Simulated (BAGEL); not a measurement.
# One shape, several levels: C2HCl2S− (SMILES [S-]/C(Cl)=C/Cl)

We compute a comparison of 4 runs (B3LYP/6-31G*, B3LYP/cc-pVDZ, PBE0/cc-pVDZ, RI-MP2/cc-pVDZ) of C2HCl2S−. 

Program for the calculation: BAGEL 1.2.2.

3 further runs of the same task are left out: 2 that didn't finish, 1 set aside as unsound or not needed.

## 1. Starting point

C2HCl2S−: 6 atoms, total charge -1, spin state singlet. As SMILES, `[S-]/C(Cl)=C/Cl`. The shape is that of a GFN2-xTB optimisation.

Bond lengths: S1–C2 1.672 Å, C2–Cl3 1.789 Å, C2–C4 1.339 Å, C4–Cl5 1.739 Å, C4–H6 1.075 Å. Angles: S1–C2–Cl3 118.6°, S1–C2–C4 124.6°, Cl3–C2–C4 116.8°, C2–C4–Cl5 124.7°, C2–C4–H6 121.6°, Cl5–C4–H6 113.6°.

## 2. A single-point energy at B3LYP/6-31G(d) (density fitting with qzvpp-jkfit, spherical functions) (run 1)

job.json reads:

```json
{ "bagel": [

{
  "title": "molecule",
  "basis": "6-31gs.json",
  "df_basis": "qzvpp-jkfit",
  "angstrom": "true",
  "geometry": [
    { "atom": "S", "xyz": [      -0.974430,      -1.323010,       1.435190 ] },
    { "atom": "C", "xyz": [      -0.104510,      -0.606980,       0.199750 ] },
    { "atom": "Cl", "xyz": [       0.809210,      -1.656960,      -0.924500 ] },
    { "atom": "C", "xyz": [      -0.038020,       0.712250,      -0.017650 ] },
    { "atom": "Cl", "xyz": [       0.865400,       1.460890,      -1.301710 ] },
    { "atom": "H", "xyz": [      -0.557660,       1.413810,       0.608920 ] }
  ]
},

{
  "title": "ks",
  "xc_func": "b3lyp",
  "charge": -1
},

{
  "title": "print",
  "file": "orbitals.molden",
  "orbitals": "true"
}

]}
```

The basis set 6-31G* is read from a file made from the Basis Set Exchange's data (not shown).

Launch:

```console
BAGEL_NUM_THREADS=1 BAGEL job.json > job.out
```

The log of the run:

```text
* using 1 threads per process

  ===============================================================
  ===============================================================

  *** Geometry ***

[... 19 lines left out ...]
    * Removing 11343 points whose weight is below 1.00e-10
[... 2 lines left out ...]
  === Nuclear Repulsion ===
   308.7583519320

       - DIIS with orbital gradients will be used.

  === KS iteration (b3lyp / 6-31gs.json) ===
      0      -1365.06303429          0.14027768           0.32
      1      -1338.33068439          0.12259363           0.31
      2      -1265.90182157          0.20336817           0.32
[... 21 lines of this table left out ...]
     24      -1395.41665058          0.00000001           0.31
    * SCF iteration converged.

    * Permanent dipole moment:
           (   -0.700413,    -0.914095,     1.028600) a.u.

    * METHOD: KS                                   8.14

    * METHOD: PRINT                                0.01

  ===============================================================
```

Wall time 8.7 s (1 thread of Arm Neoverse V2, shared host); peak memory 0.36 GiB.

## 3. The energy at B3LYP/cc-pVDZ (density fitting with qzvpp-jkfit) (run 2)

calc.json reads:

```json
{ "bagel": [

{
  "title": "molecule",
  "basis": "cc-pvdz.json",
  "df_basis": "qzvpp-jkfit",
  "angstrom": true,
  "geometry": [
    { "atom": "S", "xyz": [      -0.974430,      -1.323010,       1.435190 ] },
    { "atom": "C", "xyz": [      -0.104510,      -0.606980,       0.199750 ] },
    { "atom": "Cl", "xyz": [       0.809210,      -1.656960,      -0.924500 ] },
    { "atom": "C", "xyz": [      -0.038020,       0.712250,      -0.017650 ] },
    { "atom": "Cl", "xyz": [       0.865400,       1.460890,      -1.301710 ] },
    { "atom": "H", "xyz": [      -0.557660,       1.413810,       0.608920 ] }
  ]
},

{ "title": "ks", "xc_func": "b3lyp", "charge": -1 },

{ "title": "print", "file": "orbitals.molden", "orbitals": true }

]}
```

The basis set cc-pVDZ is read from a file made from the Basis Set Exchange's data (not shown).

Launch:

```console
BAGEL_NUM_THREADS=1 BAGEL calc.json > calc.out
```

The log of the run:

```text
* using 1 threads per process

  ===============================================================
  ===============================================================

  *** Geometry ***

[... 19 lines left out ...]
    * Removing 11343 points whose weight is below 1.00e-10
[... 2 lines left out ...]
  === Nuclear Repulsion ===
   308.7583519320

       - DIIS with orbital gradients will be used.

  === KS iteration (b3lyp / cc-pvdz.json) ===
      0      -1366.94661475          0.10165789           0.35
      1      -1336.82744156          0.15176665           0.34
      2      -1265.00340715          0.18398249           0.33
[... 15 lines of this table left out ...]
     18      -1395.49264886          0.00000001           0.32
    * SCF iteration converged.

    * Permanent dipole moment:
           (   -0.662498,    -0.787929,     0.965542) a.u.

    * METHOD: KS                                   6.65

    * METHOD: PRINT                                0.01

  ===============================================================
```

It took 7.2 s on 1 thread of Arm Neoverse V2, shared host; peak memory 0.37 GiB.

Run 3 isn't shown in full; the table further down has it.

## 4. The energy at RI-MP2/cc-pVDZ (density fitting with qzvpp-jkfit) (run 4)

input.json reads:

```json
{ "bagel": [

{
  "title": "molecule",
  "basis": "cc-pvdz.json",
  "df_basis": "qzvpp-jkfit",
  "angstrom": true,
  "geometry": [
    { "atom": "S", "xyz": [   -0.974430,   -1.323010,    1.435190 ] },
    { "atom": "C", "xyz": [   -0.104510,   -0.606980,    0.199750 ] },
    { "atom": "Cl", "xyz": [    0.809210,   -1.656960,   -0.924500 ] },
    { "atom": "C", "xyz": [   -0.038020,    0.712250,   -0.017650 ] },
    { "atom": "Cl", "xyz": [    0.865400,    1.460890,   -1.301710 ] },
    { "atom": "H", "xyz": [   -0.557660,    1.413810,    0.608920 ] }
  ]
},
{ "title": "hf", "charge": -1 },
{ "title": "mp2", "charge": -1, "ncore": 17 }

]}
```

The basis set cc-pVDZ is read from a file made from the Basis Set Exchange's data (not shown).

Launch:

```console
BAGEL_NUM_THREADS=1 BAGEL input.json > input.out
```

The log of the run:

```text
* using 1 threads per process

  ===============================================================
  ===============================================================

  *** Geometry ***

[... 30 lines left out ...]
    * SCF iteration converged.
[... 1 line left out ...]
    * Permanent dipole moment:
[... 2 lines left out ...]
    * METHOD: HF                                   1.62

  *** RHF ***

  === Nuclear Repulsion ===
   308.7583519320

      * DIIS with orbital gradients will be used.

  === RHF iteration (cc-pvdz.json) ===
      0      -1392.86234820          0.00000000           0.09
    * SCF iteration converged.

    * Permanent dipole moment:
           (   -0.754091,    -0.926675,     1.101846) a.u.

  === DF-MP2 calculation ===

    * freezing 17 orbitals
    * 3-index integral transformation done
    * assembly done

      MP2 correlation energy:   -0.6695079415      0.04

      MP2 total energy:       -1393.5318561366

    * METHOD: MP2                                  0.24

  ===============================================================
```

Run time: 2.4 s. Hardware: 1 thread of Arm Neoverse V2, shared host; peak memory 0.14 GiB.

## 5. Overview of the runs

```
run                                                                 level  frozen core orbitals   energy (Eh)  HOMO energy (eV)  LUMO energy (eV)  HOMO–LUMO gap (eV)  wall time
  1  B3LYP/6-31G* (density fitting with qzvpp-jkfit, spherical functions)                     –  -1395.416651             -0.19              4.92                5.11      8.7 s
  2                      B3LYP/cc-pVDZ (density fitting with qzvpp-jkfit)                     –  -1395.492649             -0.07              5.16                5.24      7.2 s
  3                       PBE0/cc-pVDZ (density fitting with qzvpp-jkfit)                     –  -1394.923789             -0.38              5.26                5.63      7.2 s
  4                     RI-MP2/cc-pVDZ (density fitting with qzvpp-jkfit)                    17  -1393.531856                 –                 –                   –      2.4 s
```

## 6. Results

| quantity | value |
| --- | --- |
| run 4: total energy | -1393.53186 Eh |
| run 4: correlation energy (17 core orbitals frozen) | -669.5 mEh |

In words: Over runs 1, 2, 3 the HOMO–LUMO gap runs from 5.11 eV (B3LYP/6-31G*) to 5.63 eV (PBE0/cc-pVDZ). The two ends differ in method and basis. The empty levels of an anion lie above zero and hang on the basis. Totals of different functionals can't be ranked against each other. All runs together took 26 s, the longest 8.7 s.
